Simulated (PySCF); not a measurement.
# HS− (hydrosulfide) at NEVPT2(8,5)/SBKJC (core potential)

What is the vertical singlet–triplet gap of HS− (hydrosulfide) at NEVPT2(8,5)/SBKJC (core potential)? Input form: a Python script.

The calculation is run with PySCF 2.14.0.

13 further runs of the same task are left out: 3 that didn't finish, 10 set aside as unsound or not needed.

## 1. Starting point

HS− has 2 atoms, charge -1, and is taken as a singlet. As SMILES, `[SH-]`. The coordinates come from a PBE0-D4/def2-TZVPD relaxation.

Bond lengths: S1–H2 1.346 Å.

## 2. The energy at NEVPT2(8,5)/SBKJC (core potential)

calc.py

```python
# [SH-]
import numpy
from pyscf import gto, scf, mp, mcscf, mrpt

mol = gto.M(
    atom='''
S      1.086026    -0.355080     0.558414
H     -1.086026     0.355080    -0.558414
''',
    max_memory=1860,
    charge=-1,
    basis='sbkjc',
    unit='bohr',
    verbose=3,
    ecp={'S': 'sbkjc'},
)

hf = mol.RHF()
hf.conv_tol = 1e-10
hf.kernel()
if not hf.converged:
    hf = hf.newton().run(hf.mo_coeff, hf.mo_occ)

pt = mp.MP2(scf.addons.convert_to_uhf(hf)).run()
noons, natorbs = mcscf.addons.make_natural_orbitals(pt)
print('natural occupations', numpy.round(noons[:40], 4))
cas = mcscf.CASSCF(hf, 5, 8)
cas.fix_spin_(ss=0.0)
cas.natorb = True
cas.kernel(natorbs)
e_pt2 = mrpt.NEVPT(cas).kernel()
e_tot = cas.e_tot + e_pt2
print('E(%s) = %.9f' % ('NEVPT2', e_tot))
```

Command:

```sh
$ OMP_NUM_THREADS=1 python calc.py
```

The program printed:

```text
converged SCF energy = -10.50419011858
E(UMP2) = -10.5469033768312  E_corr = -0.0427132582511866
E(SCS-UMP2) = -10.5494732429981  E_corr = -0.0452831244181212
natural occupations [1.9956e+00 1.9891e+00 1.9891e+00 1.9806e+00 1.7700e-02 1.0700e-02
 1.0700e-02 4.6000e-03 1.3000e-03 7.0000e-04]
CASSCF energy = -10.5233741894892
CASCI E = -10.5233741894892  E(CI) = -12.8823193348837  S^2 = 0.0000000
Sr    (-1)',   E = -0.00644010269702
Si    (+1)',   E = -0.00000000000000
Sijrs (0)  ,   E = 0.00000000000000
Sijr  (+1) ,   E = -0.00000000000000
Srsi  (-1) ,   E = -0.00000000000000
Srs   (-2) ,   E = -0.01792474597568
Sij   (+2) ,   E = 0.00000000000000
Sir   (0)' ,   E = -0.00000000000000
Nevpt2 Energy = -0.024364848672699
E(NEVPT2) = -10.547739038
```

Wall time 0.93 s (1 thread of Arm Neoverse V1, shared host); peak memory 0.12 GiB.

## 3. The triplet

job.py

```python
import numpy
from pyscf import gto, scf, mp, mcscf, mrpt

mol = gto.M(
    atom='''
S      1.086026    -0.355080     0.558414
H     -1.086026     0.355080    -0.558414
''',
    verbose=3,
    unit='bohr',
    spin=2,
    basis='sbkjc',
    ecp={'S': 'sbkjc'},
    max_memory=1860,
    charge=-1,
)

calc0 = mol.ROHF()
calc0.conv_tol = 1e-10
calc0.kernel()
if not calc0.converged:
    calc0 = calc0.newton().run(calc0.mo_coeff, calc0.mo_occ)

pt = mp.MP2(scf.addons.convert_to_uhf(calc0)).run()
noons, natorbs = mcscf.addons.make_natural_orbitals(pt)
print('natural occupations', numpy.round(noons[:40], 4))
cas = mcscf.CASSCF(calc0, 5, 8)
cas.fix_spin_(ss=2.0)
cas.natorb = True
cas.kernel(natorbs)
e_pt2 = mrpt.NEVPT(cas).kernel()
e_tot = cas.e_tot + e_pt2
print(f'total energy: {e_tot:.8f} hartree')
```

Command:

```sh
$ OMP_NUM_THREADS=1 python job.py
```

The program printed:

```text
converged SCF energy = -10.2817074983675
E(UMP2) = -10.3096866141757  E_corr = -0.0279791158081843
E(SCS-UMP2) = -10.3107722051161  E_corr = -0.0290647067485831
natural occupations [1.9962e+00 1.9914e+00 1.9906e+00 9.9940e-01 9.9760e-01 8.8000e-03
 8.0000e-03 3.9000e-03 3.1000e-03 1.1000e-03]

WARN: Active orbitals [0 1 2] (occs = [2. 2. 2.]) are canonicalized with core orbitals

CASSCF energy = -10.2817074982857
CASCI E = -10.2817074982857  E(CI) = -12.6406526436802  S^2 = 2.0000000

WARN: Active orbitals [0 1 2] (occs = [2. 2. 2.]) are canonicalized with core orbitals

Sr    (-1)',   E = -0.00642420013804
Si    (+1)',   E = -0.00000000000000
Sijrs (0)  ,   E = 0.00000000000000
Sijr  (+1) ,   E = -0.00000000000000
Srsi  (-1) ,   E = -0.00000000000000
Srs   (-2) ,   E = -0.01811911299664
Sij   (+2) ,   E = 0.00000000000000
Sir   (0)' ,   E = -0.00000000000000
Nevpt2 Energy = -0.024543313134685
total energy: -10.30625081 hartree
```

Run time: 0.83 s. Hardware: 1 thread of Arm Neoverse V1, shared host; peak memory 0.12 GiB.

## 4. What came out

Level: NEVPT2(8,5)/SBKJC (core potential).

| quantity | value |
| --- | --- |
| singlet: total energy | -10.54774 Eh |
| singlet: HOMO energy (Hartree–Fock orbitals) | -2.07 eV |
| singlet: LUMO energy (Hartree–Fock orbitals) | 12.77 eV |
| singlet: HOMO–LUMO gap (to an unbound level, set by the basis) | 14.84 eV |
| triplet: total energy | -10.30625 Eh |
| vertical energy of the triplet above the singlet | 6.571 eV |

**Reading.** At this shape the triplet lies 6.57 eV (634 kJ/mol) above the singlet. For an anion a state so high probably lies above electron detachment. The HOMO (triplet) lies at positive energy, 9.75 eV: the electron is unbound at this level or held by a compact basis; values depend on the basis.
